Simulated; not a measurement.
Species: carbon monosulfide, CS (charge 0, singlet). 
Geometry from a B3LYP-D3(BJ)/def2-TZVP optimisation:
SMILES: [S+]#[C-]
```xyz
2

C      0.0000     0.0000    -1.1142
S      0.0000     0.0000     0.4178
```

Wanted: vertical triplet-singlet gap (E(triplet) - E(singlet); each state is the SCF solution reached for its spin; the UHF <S^2> is 2.38 for the triplet (pure: 2.00); for the triplet T1 is 0.067), in kcal/mol. Cores are frozen in MP2, double hybrids, RPA and coupled cluster. Open shells: UHF or UKS. Spin-orbit coupling is left out. No relativistic terms. Basis-set limits of correlation are two-point, X^-3; Hartree-Fock from the larger set. The bracket is a focal-point correction in the basis named.

| level | program | vertical triplet-singlet gap (kcal/mol) |
|---|---|---|
| MP2/def2-SVPD | unnamed code | 90.1 |
| RI-MP2/aug-cc-pV(T+d)Z | unnamed code | 92.3 |
| SCS-MP2/aug-cc-pV(T+d)Z | unnamed code | 96.2 |
| CCSD(T)/aug-cc-pV(D+d)Z | unnamed code | 81.4 |
| RI-MP2/CBS(def2-TZVPPD,def2-QZVPPD)+[CCSD(T)-MP2]/def2-QZVPPD | unnamed code | 81.4 |
| CCSD(T)/CBS(def2-TZVPPD,def2-QZVPPD) | unnamed code | 80.7 |
| CCSD(T)/CBS(aug-cc-pV(T+d)Z,aug-cc-pV(Q+d)Z) | unnamed code | 80.7 |
